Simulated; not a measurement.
# C4H6: energies up the ladder

Wanted for C4H6: energies up the ladder.

Method: the levels named in each step.

### Step 1. The starting structure

Bond lengths: C1–C2 1.448 Å, C2–C3 1.198 Å, C3–C4 1.448 Å, C1–H5 1.089 Å, C1–H6 1.089 Å, C1–H7 1.092 Å, C4–H8 1.089 Å, C4–H9 1.089 Å, C4–H10 1.092 Å. Angles: C1–C2–C3 179.7°, C2–C1–H5 110.1°, C2–C1–H6 110.2°, C2–C1–H7 109.8°, H5–C1–H6 109.0°, H5–C1–H7 108.8°, H6–C1–H7 108.8°, C2–C3–C4 179.7°, C3–C4–H8 110.1°, C3–C4–H9 110.2°, C3–C4–H10 109.8°, H8–C4–H9 109.1°, H8–C4–H10 108.8°, H9–C4–H10 108.8°.

Coordinates:

```xyz
10

C     2.0313   -0.0993   -0.2339
C     0.5947   -0.0300   -0.0647
C    -0.5943    0.0266    0.0697
C    -2.0315    0.1016    0.2306
H     2.4605    0.9013   -0.2082
H     2.2763   -0.5659   -1.1867
H     2.4710   -0.6913    0.5713
H    -2.5289   -0.3295   -0.6372
H    -2.3447    1.1386    0.3409
H    -2.3341   -0.4533    1.1209
```

### Step 2. A rough first relaxation, PBE-D4/def2-SVP

input.yaml reads:

```yaml
crystal:
  periodic: [false, false, false]
  atoms:
    - { symbol: C, position_ang: [2.03126, -0.09933, -0.23394] }
    - { symbol: C, position_ang: [0.59469, -0.03001, -0.06472] }
    - { symbol: C, position_ang: [-0.59429, 0.02661, 0.06974] }
    - { symbol: C, position_ang: [-2.03153, 0.10162, 0.23056] }
    - { symbol: H, position_ang: [2.46053, 0.90134, -0.20816] }
    - { symbol: H, position_ang: [2.27628, -0.56586, -1.18673] }
    - { symbol: H, position_ang: [2.47096, -0.69132, 0.57127] }
    - { symbol: H, position_ang: [-2.5289, -0.32952, -0.63721] }
    - { symbol: H, position_ang: [-2.34465, 1.13857, 0.34092] }
    - { symbol: H, position_ang: [-2.33411, -0.45327, 1.1209] }
basis:
  gaussian: { orbitals: def2-SVP }
hamiltonian:
  xc: pbe
  dispersion: d4
relax:
  f_tol: 0.03
  max_steps: 200
```

Started as:

```bash
$ dft run input.yaml --threads 4 --pin off --max-ram 10240MiB --backend cpu --events-out ev --progress --plain --runs-dir out
```

Further steps of the session: Relaxation, PBE0-D4/def2-TZVPP; Frequencies, PBE0-D4/def2-TZVPP; Single point, PBE-D4/def2-TZVPP; Single point, r2SCAN-D4/def2-TZVPP; Single point, B3LYP-D4/def2-TZVPP; Single point, wB97M-V/def2-TZVPP; Single point, B2PLYP/def2-TZVPP; Single point, LDA/def2-TZVPP; Single point, PBE0-D4/def2-SVP; Single point, PBE-D4/def2-SVP; Single point, CCSD(T)/def2-TZVPP; Single point, MP2/def2-QZVPP; The cation of multiplicity 2 at the same geometry, PBE0-D4/def2-TZVPP; The cation of multiplicity 2 at the same geometry, PBE-D4/def2-TZVPP; The cation of multiplicity 2 at the same geometry, r2SCAN-D4/def2-TZVPP; The cation of multiplicity 2 at the same geometry, B3LYP-D4/def2-TZVPP; The cation of multiplicity 2 at the same geometry, wB97M-V/def2-TZVPP; The cation of multiplicity 2 at the same geometry, B2PLYP/def2-TZVPP; The cation of multiplicity 2 at the same geometry, CCSD(T)/def2-TZVPP; The cation of multiplicity 2 at the same geometry, MP2/def2-QZVPP.

Before running it: what results should come out? Wanted: C1–C2 at PBE0-D4/def2-TZVPP; C2–C3 at PBE0-D4/def2-TZVPP; C3–C4 at PBE0-D4/def2-TZVPP; frequencies at PBE0-D4/def2-TZVPP; vertical ionisation energy, CCSD(T)/CBS.

The runs gave:

| quantity | value |
| --- | --- |
| C1–C2 at PBE0-D4/def2-TZVPP | 1.451 Å |
| C2–C3 at PBE0-D4/def2-TZVPP | 1.202 Å |
| C3–C4 at PBE0-D4/def2-TZVPP | 1.451 Å |
| frequencies at PBE0-D4/def2-TZVPP | 24 to 3113 cm⁻¹ |
| vertical ionisation energy, CCSD(T)/CBS | 9.850 eV |

**Reading.** No mode is imaginary, so the geometry is a minimum. For the vertical ionisation energy, CCSD(T)/def2-TZVPP comes nearest to CCSD(T)/CBS (-0.11 eV) and r2SCAN-D4/def2-TZVPP is farthest (-0.57 eV).

Run times: 21 of the runs behind this (inputs of 10 atoms) needed 0.85 s to 11 min of wall time each (median 36 s), on 4 threads of AMD EPYC (Zen 3). Among them: PBE-D4/def2-SVP single point, 0.85 s; LDA/def2-TZVPP single point, 1.6 s; B3LYP-D4/def2-TZVPP single point, 2.6 s; wB97M-V/def2-TZVPP single point, 7.2 s; PBE0-D4/def2-TZVPP relaxation, 36 s; PBE0-D4/def2-TZVPP vibrational analysis, 3 min. Each time covers all that its run computed. The hosts were shared, so the times are rough. The program was a development build.
